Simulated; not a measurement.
football cage [(HSn)11(YSn)O14(OH)6]2+, six-coordinate site: computed trends

7 gas-phase species were relaxed and their properties computed with PBE0-D3(BJ)/def2-SVP // PBE-D3(BJ)/def2-SVP. The level after // gave the geometry.

Orbital energies are measured against the vacuum level. In the def2 sets, heavy atoms carry core potentials.

A: football cage [(HSn)11(Sn)O14(OH)6]2+, six-coordinate site, radical (49 atoms, charge 2, multiplicity 2)
B: football cage [(HSn)11(ethylSn)O14(OH)6]2+, six-coordinate site (56 atoms, charge 2, multiplicity 1)
C: football cage [(HSn)11(phenylSn)O14(OH)6]2+, six-coordinate site (60 atoms, charge 2, multiplicity 1)
D: football cage [(HSn)11(2,2,2-trifluoroethylSn)O14(OH)6]2+, six-coordinate site (56 atoms, charge 2, multiplicity 1)
E: football cage [(HSn)11(cyclopentylSn)O14(OH)6]2+, six-coordinate site (63 atoms, charge 2, multiplicity 1)
F: football cage [(HSn)11(but-3-enylSn)O14(OH)6]2+, six-coordinate site (60 atoms, charge 2, multiplicity 1)
G: football cage [(HSn)11(methylSn)O14(OH)6]2+, six-coordinate site (53 atoms, charge 2, multiplicity 1)

```csv
species,HOMO (eV),LUMO (eV),HOMO–LUMO gap (eV)
A,–,–,–
B,-12.77,-7.42,5.36
C,-11.66,-7.38,4.29
D,-13.43,-7.53,5.90
E,-12.51,-7.37,5.13
F,-11.30,-7.42,3.88
G,-13.21,-7.45,5.76
```

The HOMO runs from -13.43 eV (D) to -11.30 eV (F), a spread of 2.13 eV. The LUMO runs from -7.53 eV (D) to -7.37 eV (E), a spread of 0.16 eV. The HOMO–LUMO gap runs from 3.88 eV (F) to 5.90 eV (D), a spread of 2.02 eV.

PBE-D3(BJ)/def2-SVP minus the first level at the same geometries, species by species (eV):

| species | HOMO–LUMO gap | vertical electron affinity (Delta-SCF) |
|---|---|---|
| A | – | – |
| B | -1.98 | 0.36 |
| C | -1.75 | – |
| D | -2.15 | 0.35 |
| E | -1.95 | 0.36 |
| F | -1.84 | – |
| G | -2.08 | 0.36 |

The mean shift of the HOMO–LUMO gap is -1.96 eV. The mean shift of the vertical electron affinity (Delta-SCF) is 0.36 eV.

Derived quantity: electronic energy of homolysis of the metal–ligand bond (relaxed doublet parts, no counterpoise, zero-point or spin–orbit term), in kcal/mol. Level 1: PBE0-D3(BJ)/def2-SVP // PBE-D3(BJ)/def2-SVP. Level 2: PBE-D3(BJ)/def2-SVP.

| case | level 1 | level 2 |
|---|---|---|
| cyclopentyl | 67.6 | 65.2 |
| ethyl | 70.3 | 67.7 |
| but-3-enyl | 70.7 | 68.8 |
| 2,2,2-trifluoroethyl | 73.7 | 70.6 |
| methyl | 73.7 | 71.0 |
| phenyl | 83.7 | 80.3 |

At level 1 the values run from 67.6 to 83.7 kcal/mol. Level 2 differs from level 1 by 2.7 kcal/mol on average, and both put the cases in the same order. In def2-SVP the basis set superposition error makes bonds too strong.

Limits: lone species in the gas phase, one start for each with no search for lower structures at the DFT level, no frequency check at the DFT level, no zero-point, thermal or spin–orbit terms unless named.

Codes: unnamed code.
